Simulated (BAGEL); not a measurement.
# HF/def2-SVP (density fitting with qzvpp-jkfit) run of C3H4F2 (SMILES C/C(F)=C\F)

Aim: the energy change on altering one bond length of C3H4F2 at HF/def2-SVP (density fitting with qzvpp-jkfit), from 2 runs. 

The results are computed with BAGEL 1.2.2.

## 1. The molecule

C3H4F2: 9 atoms, total charge 0, spin state singlet. As SMILES, `C/C(F)=C\F`. The shape is that of a GFN2-xTB optimisation.

Bond lengths: C1–C2 1.490 Å, C2–F3 1.350 Å, C2–C4 1.325 Å, C4–F5 1.342 Å, C1–H6 1.089 Å, C1–H7 1.086 Å, C1–H8 1.088 Å, C4–H9 1.078 Å. Some angles: C1–C2–F3 115.2°, C1–C2–C4 127.6°, F3–C2–C4 117.2°, C2–C4–F5 120.6°, C2–C1–H6 110.4°, C2–C1–H7 109.4°, C2–C1–H8 110.4°, C2–C4–H9 125.7°, F5–C4–H9 113.8°, H6–C1–H7 109.3°.

## 2. The energy at HF/def2-SVP (density fitting with qzvpp-jkfit)

The input, hf.json:

```json
{ "bagel": [

{
  "title": "molecule",
  "basis": "svp",
  "df_basis": "qzvpp-jkfit",
  "angstrom": true,
  "geometry": [
    { "atom": "C", "xyz": [      -0.061960,      -0.863120,      -0.765330 ] },
    { "atom": "C", "xyz": [       0.387920,       0.017080,       0.350140 ] },
    { "atom": "F", "xyz": [       1.507520,      -0.387770,       0.986750 ] },
    { "atom": "C", "xyz": [      -0.180700,       1.134260,       0.777980 ] },
    { "atom": "F", "xyz": [      -1.295560,       1.600020,       0.193990 ] },
    { "atom": "H", "xyz": [      -1.068130,      -1.232650,      -0.574760 ] },
    { "atom": "H", "xyz": [       0.617450,      -1.705420,      -0.857910 ] },
    { "atom": "H", "xyz": [      -0.078520,      -0.309430,      -1.702290 ] },
    { "atom": "H", "xyz": [       0.171970,       1.747040,       1.591430 ] }
  ]
},

{ "title": "hf" },

{ "title": "print", "file": "orbitals.molden", "orbitals": true }

]}
```

Run with:

```console
$ BAGEL_NUM_THREADS=1 BAGEL hf.json > hf.out
```

The program printed:

```text
* using 1 threads per process

  ===============================================================
  ===============================================================

  *** Geometry ***

  { "atom" : "C", "xyz" : [     -0.117087,     -1.631060,     -1.446264 ] },
  { "atom" : "C", "xyz" : [      0.733063,      0.032277,      0.661669 ] },
  { "atom" : "F", "xyz" : [      2.848800,     -0.732779,      1.864687 ] },
  { "atom" : "C", "xyz" : [     -0.341474,      2.143441,      1.470169 ] },
  { "atom" : "F", "xyz" : [     -2.448254,      3.023600,      0.366588 ] },
  { "atom" : "H", "xyz" : [     -2.018473,     -2.329371,     -1.086139 ] },
  { "atom" : "H", "xyz" : [      1.166811,     -3.222777,     -1.621215 ] },
  { "atom" : "H", "xyz" : [     -0.148381,     -0.584738,     -3.216862 ] },
  { "atom" : "H", "xyz" : [      0.324976,      3.301427,      3.007367 ] },

  Number of auxiliary basis functions:      451

  Since a DF basis is specified, we compute 2- and 3-index integrals:
    o Being stored without compression. Storage requirement is 0.029 GB

  Number of basis functions:       90
  Number of electrons      :       40

    * METHOD: MOLECULE                             0.19

  *** RHF ***

  === Nuclear Repulsion ===
   172.5128260046

      * DIIS with orbital gradients will be used.

  === RHF iteration (svp) ===
      0       -314.35554160          0.01538273           0.06
      1       -314.48185125          0.00838329           0.06
      2       -314.51922663          0.00165429           0.06
      3       -314.52109487          0.00039602           0.06
      4       -314.52119933          0.00008608           0.06
      5       -314.52120705          0.00002801           0.06
      6       -314.52120787          0.00001170           0.06
      7       -314.52120800          0.00000311           0.06
      8       -314.52120801          0.00000135           0.06
      9       -314.52120801          0.00000050           0.06
     10       -314.52120801          0.00000017           0.06
     11       -314.52120801          0.00000007           0.06
     12       -314.52120801          0.00000002           0.06
     13       -314.52120801          0.00000001           0.06
     14       -314.52120801          0.00000000           0.06
    * SCF iteration converged.

    * Permanent dipole moment:
           (    0.037388,     0.206701,     0.201149) a.u.

    * METHOD: HF                                   1.04

    * METHOD: PRINT                                0.01

  ===============================================================
```

Wall time 1.4 s (1 thread of Arm Neoverse V2, shared host); peak memory 0.12 GiB.

## 3. The distorted shape, same level

The input, hf.json:

```json
{ "bagel": [

{
  "title": "molecule",
  "basis": "svp",
  "df_basis": "qzvpp-jkfit",
  "angstrom": true,
  "geometry": [
    { "atom": "C", "xyz": [       0.441092,      -0.678367,      -0.860609 ] },
    { "atom": "C", "xyz": [       0.890972,       0.201833,       0.254861 ] },
    { "atom": "F", "xyz": [       2.010572,      -0.203017,       0.891471 ] },
    { "atom": "C", "xyz": [       0.322352,       1.319013,       0.682701 ] },
    { "atom": "F", "xyz": [      -0.792508,       1.784773,       0.098711 ] },
    { "atom": "H", "xyz": [      -1.068130,      -1.232650,      -0.574760 ] },
    { "atom": "H", "xyz": [       1.120502,      -1.520667,      -0.953189 ] },
    { "atom": "H", "xyz": [       0.424532,      -0.124677,      -1.797569 ] },
    { "atom": "H", "xyz": [       0.675022,       1.931793,       1.496151 ] }
  ]
},

{
  "title": "hf"
},

{
  "title": "print",
  "file": "orbitals.molden",
  "orbitals": true
}

]}
```

Run with:

```console
$ BAGEL_NUM_THREADS=1 BAGEL hf.json > hf.out
```

The program printed:

```text
* using 1 threads per process

  ===============================================================
  ===============================================================

  *** Geometry ***

  { "atom" : "C", "xyz" : [      0.833543,     -1.281928,     -1.626315 ] },
  { "atom" : "C", "xyz" : [      1.683693,      0.381409,      0.481617 ] },
  { "atom" : "F", "xyz" : [      3.799430,     -0.383647,      1.684636 ] },
  { "atom" : "C", "xyz" : [      0.609157,      2.492573,      1.290118 ] },
  { "atom" : "F", "xyz" : [     -1.497623,      3.372732,      0.186537 ] },
  { "atom" : "H", "xyz" : [     -2.018473,     -2.329371,     -1.086139 ] },
  { "atom" : "H", "xyz" : [      2.117442,     -2.873644,     -1.801266 ] },
  { "atom" : "H", "xyz" : [      0.802249,     -0.235605,     -3.396913 ] },
  { "atom" : "H", "xyz" : [      1.275607,      3.650560,      2.827316 ] },

  Number of auxiliary basis functions:      451

  Since a DF basis is specified, we compute 2- and 3-index integrals:
    o Being stored without compression. Storage requirement is 0.029 GB

  Number of basis functions:       90
  Number of electrons      :       40

    * METHOD: MOLECULE                             0.19

  *** RHF ***

  === Nuclear Repulsion ===
   170.7802847054

      * DIIS with orbital gradients will be used.

  === RHF iteration (svp) ===
      0       -314.26694823          0.01515425           0.06
      1       -314.39757876          0.00839988           0.06
      2       -314.43591121          0.00165488           0.06
      3       -314.43801451          0.00040866           0.06
      4       -314.43814950          0.00011804           0.06
      5       -314.43816579          0.00004002           0.06
      6       -314.43816792          0.00001669           0.06
      7       -314.43816827          0.00000542           0.06
      8       -314.43816830          0.00000230           0.06
      9       -314.43816830          0.00000094           0.06
     10       -314.43816830          0.00000035           0.06
     11       -314.43816830          0.00000012           0.06
     12       -314.43816830          0.00000004           0.06
     13       -314.43816830          0.00000002           0.06
     14       -314.43816830          0.00000001           0.06
    * SCF iteration converged.

    * Permanent dipole moment:
           (   -0.124991,     0.064704,     0.172108) a.u.

    * METHOD: HF                                   1.04

    * METHOD: PRINT                                0.01

  ===============================================================
```

Wall time 1.4 s (1 thread of Arm Neoverse V2, shared host); peak memory 0.12 GiB.

## 4. Outcome

Level: HF/def2-SVP (density fitting with qzvpp-jkfit).

```
                                                         quantity          value
                                        first shape: total energy  -314.52121 Eh
                                       first shape: dipole moment         0.74 D
                                         first shape: HOMO energy      -10.07 eV
                                         first shape: LUMO energy        4.60 eV
                                       first shape: HOMO–LUMO gap       14.67 eV
                                    distorted shape: total energy  -314.43817 Eh
                                   distorted shape: dipole moment         0.57 D
                                     distorted shape: HOMO energy       -9.94 eV
                                     distorted shape: LUMO energy        2.72 eV
                                   distorted shape: HOMO–LUMO gap       12.66 eV
energy change with the C1–H6 bond stretched from 1.089 to 1.633 Å       2.260 eV
```

With the C1–H6 bond stretched from 1.089 to 1.633 Å the energy rises by 2.26 eV (218 kJ/mol). The first shape isn't relaxed at this level, so the change isn't measured from a minimum.
